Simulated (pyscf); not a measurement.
Optimised with ωB97X-D3(BJ)/def2-SVP in PySCF.

Estimate by transition-state theory the rate constant of H₂N–SiH₂–NH₂ + HI → H₂N–SiH(NH₂)–I + H₂ (singlet surface; H–Si, H–I broken, I–Si, H–H formed) at 900 K, with ωB97M-D3(BJ)/def2-TZVP energies (ideal gas, 1 atm, RRHO with modes under 100 cm⁻¹ raised to 100, one conformer, R ln 2 for chiral ones without a mode under 150 cm⁻¹; no tunnelling).

The electronic barrier is 21.1 kcal/mol and the thermal terms add +31.5, so ΔG‡ = 52.6 kcal/mol. With k_BT/h = 1.88e+13 s⁻¹ and RT = 1.788 kcal/mol, and a volume of 1.23e-19 cm³ per molecule at 1 atm, k = 3.9e-19 cm³ molecule⁻¹ s⁻¹. Wigner's tunnelling factor for 461i cm⁻¹ would be 1.02. A shift of 1 kcal/mol in the barrier changes k by a factor 1.7. One saddle was located; it need not be the lowest between these sides. Elements past Kr carry the def2 core potentials, without spin-orbit coupling.
